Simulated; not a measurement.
Input file:

```yaml
crystal:
  periodic: [false, false, false]
  atoms:
    - {symbol: Ga, position_ang: [0.000000, 0.000000, 0.000000]}
    - {symbol: H, position_ang: [0.000000, 0.000000, 3.474000]}
basis:
  gaussian: {orbitals: "6-31G*"}
magnetization: {spin_polarized: false, initial_magnetization: 2}
correlation: {active_space: {window: {electrons: 2, orbitals: 5}}}
```

```sh
$ dft run in.yaml --threads 1 --pin off --events-out ev --progress --plain --max-ram 2393MiB
```

Log:

```
344 factors; integrals over basis functions are off by at most 2.9e-4 eV
mean field evaluation 1: about -52338.9785 eV, gradient 5.2e0 eV
mean field evaluation 2: about -52338.9801 eV, gradient 5.2e0 eV
mean field evaluation 4: about -52339.4883 eV, gradient 8.5e-1 eV
mean field evaluation 8: about -52339.4969 eV, gradient 1.6e-1 eV
mean field evaluation 16: about -52339.4959 eV, gradient 2.5e-1 eV
mean field evaluation 32: about -52339.3508 eV, gradient 1.8e-1 eV
mean field evaluation 64: about -52339.4759 eV, gradient 1.0e0 eV
mean field -52339.49718578 eV, -1923.4410445919 hartree, gradient 1.8e-6 eV, S^2 2.000000; 9 other end points of the search recorded, 0 dependent functions left out
reference -52339.49718578 eV, -1923.4410445919 hartree; 17, 15 occupied and 20, 22 virtual orbitals, 344 factors
state -52339.49802082 eV, -1923.4410752792 hartree
Total energy: -52339.49802082 eV, -1923.4410752792 hartree
```

Ran on 1 thread of Arm Neoverse V2, shared host: 5 s wall, 0.21 GiB peak host memory.
